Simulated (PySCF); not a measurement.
One ligand Y is varied and pulled off as a radical: Zn(CH3)1–Y. Gas-phase values, no solvent. One relaxed conformer stands for each flexible species; it need not be the lowest. Multiplicities are imposed; where one is given, others were not computed. Strings in code marks are SMILES.

These are PySCF with TPSSh-D3(BJ)/def2-TZVP // PBE-D3(BJ)/def2-SVP values and carry that method's errors. 

```csv
species,HOMO (eV),charge on the central atom (meta-Löwdin) (e),mean distance from the central atom to its bonded neighbours (Å)
ligand removed as a radical,–,0.48,?
Y = Cl ([Zn(CH3)(Cl)]),-7.89,?,2.027
Y = OH ([Zn(CH3)(OH)]),-7.06,1.14,1.859
Y = NH2,?,1.07,1.886
Y = CH3,-6.51,1.04,1.947
Y = N(CH3)2 ([Zn(CH3)(N(CH3)2)]),?,1.07,1.880
free radical N(CH3)2,–,–,–
free radical SH (`[SH]`),–,–,–
```

**Question.** Fill in the missing entries.

**Answer.** 
- ligand removed as a radical, mean distance from the central atom to its bonded neighbours (Å): 2.025
- Y = Cl ([Zn(CH3)(Cl)]), charge on the central atom (meta-Löwdin) (e): 1.11
- Y = NH2, HOMO (eV): -5.96
- Y = N(CH3)2 ([Zn(CH3)(N(CH3)2)]), HOMO (eV): -4.88
